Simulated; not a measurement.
in.yaml

```yaml
crystal:
  periodic: [false, false, false]
  atoms:
    - {symbol: Ge, position_ang: [0.000100, 0.003921, 1.137557]}
    - {symbol: As, position_ang: [-0.000733, -0.022852, -1.098480]}
    - {symbol: H, position_ang: [0.047231, 1.416016, -0.329653]}
basis:
  gaussian: {orbitals: def2-TZVP}
magnetization: {spin_polarized: false}
correlation: {method: mp2, frozen_orbitals: {Ge: 0}}
accuracy: high
```

```sh
$ dft run in.yaml --threads 1 --pin off --events-out ev --progress --plain --max-ram 2393MiB
```

Question: What does the program do with this input?

Answer: Refused. The input was made wrong on purpose (wrong frozen-orbital counts), so the run isn't a sound calculation of what was asked.
```
Error: "frozen_orbitals" has no count for As
```

Time and hardware: the MP2/def2-TZVP run behind this (3 atoms in its input) lasted 0.06 s of wall time on one thread of Intel Xeon 6975P-C. The host was shared with other jobs. The program was a development build.
